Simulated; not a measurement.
PBE against PBE0 for [HO]−. Each level is taken at its own relaxed geometries (where no basis is named, def2-TZVPD; correlated levels with the program's default frozen cores; DFT functionals carry a dispersion term only where D3 is named; B3LYP without a tag has the VWN-RPA local term).

The structure compared is the lowest at PBE0 among those that both levels reach and that pass the checks made (modes over 15 cm⁻¹, clear bonding, no singlet with degenerate open orbitals and, where defined, T1 under 0.022 for singlets or 0.03 for open shells and <S²> within 0.1 of the pure value). Its geometry at PBE0:

```xyz
2

O      0.0453    -0.0634    -0.4754
H     -0.0453     0.0634     0.4754
```
Charge -1, spin multiplicity 1.

```tsv
quantity	B3LYP/6-31G*	LDA/6-31G*	PBE	r2SCAN	B3LYP (VWN5)	PBE0	MP2	PBE − PBE0
mean O–H bond of the singlet (Å)	0.987	0.992	0.976	0.967	0.967	0.963	0.970	+0.012
highest mode of the singlet (cm⁻¹)	3416	3419	3647	3737	3735	3808	3773	-160
```

Singlets are restricted at MP2. Singlets are unrestricted at B3LYP/6-31G*, LDA/6-31G*, PBE, r2SCAN, B3LYP (VWN5), PBE0. MP2 started from a stationary point reached with r2SCANh/def2-TZVPD. Multiplicity 3 is left out (unconverged or unlike at the two levels, or too high above the lowest end found). CCSD(T) was run as well, but none of its ends passes the checks.

PBE0 is itself an approximate functional, so these are differences between two approximations. Differences are taken before rounding.
Bonds are judged by distance (1.2 times the sum of covalent radii, 1.32 for bridging hydrogen, 1.5 where pieces are held stiffly; atoms across a flat four-ring of two O, N, S or halogen bridges, and doubly bridged s-block atoms, are not joined).
